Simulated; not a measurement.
# Smallest direct gap on the k points sampled of 2H WSe2 at several levels of theory

No measured gap is used here.

| level (code) | value (eV) | cell (Å³/atom) |
|---|---|---|
| LDA+SOC | 1.31 | 20.15 |
| revPBE | 1.49 | 30.32 |
| PBEsol-D3(BJ) | 1.65 | 18.69 |
| rVV10 | 1.41 | 21.37 |
| r²SCAN+SOC | 1.45 | 20.15 |
| B3LYP (VWN-RPA form) | 2.42 | 20.15 |
| r²SCAN0 | 2.70 | 20.15 |

At these levels the smallest gap is indirect and lower: LDA+SOC 0.82, PBEsol-D3(BJ) 0.67, rVV10 0.94, r²SCAN+SOC 1.00, B3LYP (VWN-RPA form) 1.87, r²SCAN0 2.16 eV. Computed values are for a static lattice. Levels without +SOC have no spin–orbit coupling; where heavier elements are present it shifts gaps, mostly down, and can invert bands. The crystal itself was run without spin with revPBE, PBEsol-D3(BJ), rVV10, B3LYP (VWN-RPA form), r²SCAN0; a magnetic state was not tried in these runs. revPBE: the layers drift far apart on relaxation (c is 18.83 Å, against 12.96 Å in the measured cell) and the minimum is very shallow, so this gap is that of nearly separate layers, and it is direct. revPBE: the cell comes from a level without a dispersion term, which matters for the spacing of layers, chains or molecules. Values are at the measured cell; revPBE at the level's own equilibrium cell; PBEsol-D3(BJ) at the level's own equilibrium cell; rVV10 at the level's own relaxed cell. Cutoffs and k meshes differ between the levels. The program's density-functional and Hartree–Fock values are scalar-relativistic unless marked +SOC, with PAW data made under PBE.

The program is a code for electronic structure.
